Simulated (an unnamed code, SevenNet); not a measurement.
**1T (CdI2-type) HfTe2: properties by level of theory**

| level (code) | equilibrium lattice constant a (Å) | c axis length (Å) | formation enthalpy (eV/atom) |
|---|---|---|---|
| SevenNet-l3i5 | 4.001 | 6.935 | -0.827 |
| PBE (unnamed code) | 3.979 | 7.209 | -0.826 |
| PBE-D3(BJ) (unnamed code) | 3.888 | 6.568 | -0.815 |
| PBE-D4 (unnamed code) | 3.905 | 6.618 | -0.816 |
| PBE0 (unnamed code) | 4.004 | 7.122 | -1.017 |

Caveats: the cell comes from a level without a dispersion term, which matters for the spacing of layers, chains or molecules (PBE, PBE0, and SevenNet-l3i5, which is trained on PBE and PBE+U data); the relaxation could not lower the start's symmetry, so the cell can be a saddle point above a distorted one (SevenNet-l3i5, PBE, PBE-D3(BJ), PBE-D4, PBE0). The unnamed code's density-functional and Hartree–Fock values are scalar-relativistic unless marked +SOC, with PAW data made under PBE.

The computed numbers hold no vibrational or temperature effects.

The unnamed code is a program for electronic structure.
